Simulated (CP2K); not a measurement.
# SiH3 (silyl radical) at UPade/SZV-MOLOPT-SR-GTH (core potential)

Aim: the vertical ionisation energy of SiH3 (silyl radical) at UPade/SZV-MOLOPT-SR-GTH (core potential), from 2 runs. 

The results are computed with CP2K 2026.2.

1 further run of the same task is left out (set aside as unsound or not needed).

## Step 1: Starting point

SiH3: 4 atoms, total charge 0, spin state doublet. As SMILES, `[SiH3]`. Geometry: relaxed at PBE0-D4/def2-TZVP.

Bond lengths: Si1–H2 1.486 Å, Si1–H3 1.486 Å, Si1–H4 1.486 Å. Angles: H2–Si1–H3 111.2°, H2–Si1–H4 111.2°, H3–Si1–H4 111.2°.

## Step 2: The energy at UPade/SZV-MOLOPT-SR-GTH (core potential)

Input file qs.inp:

```
&GLOBAL
    PROJECT qs
    RUN_TYPE ENERGY
    PRINT_LEVEL MEDIUM
&END

&FORCE_EVAL
    METHOD Quickstep
    &DFT
        BASIS_SET_FILE_NAME BASIS_MOLOPT
        POTENTIAL_FILE_NAME GTH_POTENTIALS
        MULTIPLICITY 2
        LSD T
        &QS
            METHOD GPW
            EPS_DEFAULT 1.0E-10
        &END
        &MGRID
            CUTOFF 400
            REL_CUTOFF 50
            NGRIDS 4
        &END
        &POISSON
            PERIODIC NONE
            POISSON_SOLVER MULTIPOLE
        &END
        &SCF
            SCF_GUESS ATOMIC
            EPS_SCF 1.0E-06
            MAX_SCF 50
            &OT
                MINIMIZER DIIS
                PRECONDITIONER FULL_ALL
            &END
            &OUTER_SCF
                EPS_SCF 1.0E-06
                MAX_SCF 10
            &END
        &END
        &XC
            &XC_FUNCTIONAL PADE
            &END
        &END
        &PRINT
            &MOMENTS
                PERIODIC F
                REFERENCE COM
                MAX_MOMENT 1
            &END
            &MO_CUBES
                NLUMO 3
                NHOMO -1
                WRITE_CUBE F
            &END
            &HIRSHFELD OFF
            &END
        &END
    &END
    &SUBSYS
        &CELL
            ABC 8.2 9.2 9.1
            PERIODIC NONE
        &END
        &COORD
            Si     0.293780    -0.026900    -0.164030
            H      0.559150     0.665300     1.123900
            H     -0.224040    -1.401650     0.060130
            H     -0.628890     0.763250    -1.019990
        &END
        &TOPOLOGY
            &CENTER_COORDINATES
            &END
        &END
        &KIND Si
            BASIS_SET SZV-MOLOPT-SR-GTH-q4
            POTENTIAL GTH-PADE-q4
        &END
        &KIND H
            BASIS_SET SZV-MOLOPT-SR-GTH-q1
            POTENTIAL GTH-PADE-q1
        &END
    &END
&END
```

On the command line:

```bash
$ OMP_NUM_THREADS=1 cp2k.psmp -i qs.inp -o qs.out
```

Output:

```text
CP2K| version string:                                       CP2K version 2026.2
[...]
 GLOBAL| Method name                                                        CP2K
[...]
 GLOBAL| Run type                                                         ENERGY
[...]
 DFT| Spin unrestricted (spin-polarized) Kohn-Sham calculation               UKS
 DFT| Multiplicity                                                             2
[...]
 DFT| Charge                                                                   0
[...]
 FUNCTIONAL| PADE:
 QS| Method:                                                                 GPW
[...]
 QS| Density cutoff [a.u.]:                                                200.0
[...]
 QS| Relative density cutoff [a.u.]:                                        25.0
[...]
                             - Atoms:                                          4
[...]
                             - Spherical basis functions:                      7
[...]
 Number of electrons:                                                          4
[...]
     1 OT DIIS     0.15E+00    0.4     0.23601857        -4.8047345309 -4.80E+00
[...]
    24 OT DIIS     0.15E+00    0.5     0.00000067        -5.5523151387 -4.40E-11
  *** SCF run converged in    24 steps ***
[...]
  Overlap energy of the core charge distribution:               0.00000002665792
  Self energy of the core charge distribution:                -14.48941430474920
  Core Hamiltonian energy:                                      3.65218116590292
  Hartree energy:                                               7.40941737241645
  Exchange-correlation energy:                                 -2.12449939896403
  Total energy:                                                -5.55231513873594
[...]
                     Mulliken Population Analysis
 #  Atom  Element  Kind  Atomic population (alpha,beta) Net charge  Spin moment
       1     Si       1         2.640824     1.601062    -0.241886     1.039761
       2     H        2         0.453159     0.466399     0.080442    -0.013239
       3     H        2         0.453012     0.466277     0.080711    -0.013266
       4     H        2         0.453005     0.466261     0.080733    -0.013256
 # Total charge and spin        4.000000     3.000000     0.000000     1.000000
[...]
  Dipole moment [Debye]
    X= -0.2897792E+00 Y=  0.2547422E-01 Z=  0.1596640E+00  Total=      0.3318335
[...]
 HOMO - LUMO gap [eV] :    5.234894
 ENERGY| Total FORCE_EVAL ( QS ) energy [hartree]             -5.552315138735938
[...]
```

Wall time 13 s (1 thread of Arm Neoverse V2, shared host); peak memory 0.63 GiB.

## Step 3: The singlet cation at the same level

Input file molecule.xyz:

```xyz
4

Si     0.293780    -0.026900    -0.164030
H      0.559150     0.665300     1.123900
H     -0.224040    -1.401650     0.060130
H     -0.628890     0.763250    -1.019990
```

Input file run.inp:

```
&GLOBAL
  PROJECT run
  RUN_TYPE ENERGY
  PRINT_LEVEL MEDIUM
&END

&FORCE_EVAL
  METHOD QUICKSTEP
  &DFT
    BASIS_SET_FILE_NAME BASIS_MOLOPT
    POTENTIAL_FILE_NAME GTH_POTENTIALS
    CHARGE 1
    # Quickstep
    &QS
      METHOD GPW
      EPS_DEFAULT 1.0E-10
    &END
    # real-space grids
    &MGRID
      CUTOFF 400
      REL_CUTOFF 50
      NGRIDS 4
    &END
    # isolated system
    &POISSON
      PERIODIC NONE
      POISSON_SOLVER MULTIPOLE
    &END
    &SCF
      SCF_GUESS ATOMIC
      EPS_SCF 1.0E-06
      MAX_SCF 150
      ADDED_MOS 3
      &DIAGONALIZATION
        ALGORITHM STANDARD
      &END
      &MIXING
        METHOD PULAY_MIXING
        ALPHA 0.2
        NBUFFER 4
      &END
    &END
    &XC
      &XC_FUNCTIONAL PADE
      &END
    &END
    # extra output
    &PRINT
      &MOMENTS
        PERIODIC F
        REFERENCE COM
        MAX_MOMENT 1
      &END
      &MO ON
        ENERGIES T
        OCCUPATION_NUMBERS T
        NDIGITS 6
        &EACH
          QS_SCF 0
        &END
        ADD_LAST NUMERIC
      &END
      &HIRSHFELD OFF
      &END
    &END
  &END
  &SUBSYS
    &CELL
      ABC 8.2 9.2 9.1
      PERIODIC NONE
    &END
    &TOPOLOGY
      COORD_FILE_NAME molecule.xyz
      COORD_FILE_FORMAT XYZ
      &CENTER_COORDINATES
      &END
    &END
    &KIND Si
      BASIS_SET SZV-MOLOPT-SR-GTH-q4
      POTENTIAL GTH-PADE-q4
    &END
    &KIND H
      BASIS_SET SZV-MOLOPT-SR-GTH-q1
      POTENTIAL GTH-PADE-q1
    &END
  &END
&END
```

On the command line:

```bash
$ OMP_NUM_THREADS=1 cp2k.psmp run.inp > run.out
```

Output:

```text
CP2K| version string:                                       CP2K version 2026.2
[...]
 GLOBAL| Method name                                                        CP2K
[...]
 GLOBAL| Run type                                                         ENERGY
[...]
 DFT| Spin restricted Kohn-Sham (RKS) calculation                            RKS
 DFT| Multiplicity                                                             1
[...]
 DFT| Charge                                                                   1
[...]
 FUNCTIONAL| PADE:
 QS| Method:                                                                 GPW
[...]
 QS| Density cutoff [a.u.]:                                                200.0
[...]
 QS| Relative density cutoff [a.u.]:                                        25.0
[...]
                             - Atoms:                                          4
[...]
                             - Spherical basis functions:                      7
[...]
 Number of electrons:                                                          6
[...]
     1 NoMix/Diag. 0.20E+00    0.2     0.66400189        -4.6971336394 -4.70E+00
[...]
    12 Pulay/Diag. 0.20E+00    0.3     0.00000057        -5.2251295318  4.94E-06
  *** SCF run converged in    12 steps ***
[...]
  Overlap energy of the core charge distribution:               0.00000002665792
  Self energy of the core charge distribution:                -14.48941430474920
  Core Hamiltonian energy:                                      3.04039991575578
  Hartree energy:                                               7.99651732491666
  Exchange-correlation energy:                                 -1.77263249442253
  Total energy:                                                -5.22512953184136
[...]
                     Mulliken Population Analysis
 #  Atom  Element  Kind  Atomic population                           Net charge
       1     Si       1          3.566682                              0.433318
       2     H        2          0.810906                              0.189094
       3     H        2          0.810870                              0.189130
       4     H        2          0.811542                              0.188458
 # Total charge                              6.000000                  1.000000
[...]
  Dipole moment [Debye]
    X=  0.2543147E+00 Y= -0.2420513E-01 Z= -0.1409920E+00  Total=      0.2917886
 ENERGY| Total FORCE_EVAL ( QS ) energy [hartree]             -5.225129531841361
[...]
```

Wall time 4.5 s (1 thread of Arm Neoverse V2, shared host); peak memory 0.81 GiB.

## Step 4: What came out

At UPade/SZV-MOLOPT-SR-GTH (core potential):

| quantity | value |
| --- | --- |
| doublet SiH3: total energy | -5.55232 Eh |
| doublet SiH3: dipole moment | 0.33 D |
| doublet SiH3: HOMO energy (highest over α and β) | -4.55 eV |
| doublet SiH3: LUMO energy (lowest over α and β) | -2.91 eV |
| doublet SiH3: ⟨S²⟩ | 0.751 |
| singlet cation: total energy | -5.22513 Eh |
| singlet cation: HOMO energy | -16.77 eV |
| singlet cation: LUMO energy | -13.03 eV |
| singlet cation: HOMO–LUMO gap | 3.75 eV |
| vertical ionisation energy (to the singlet cation) | 8.903 eV |

Removing an electron at fixed nuclei costs 8.90 eV (859 kJ/mol). In a minimal basis such a difference can be off by several eV, whatever the method.
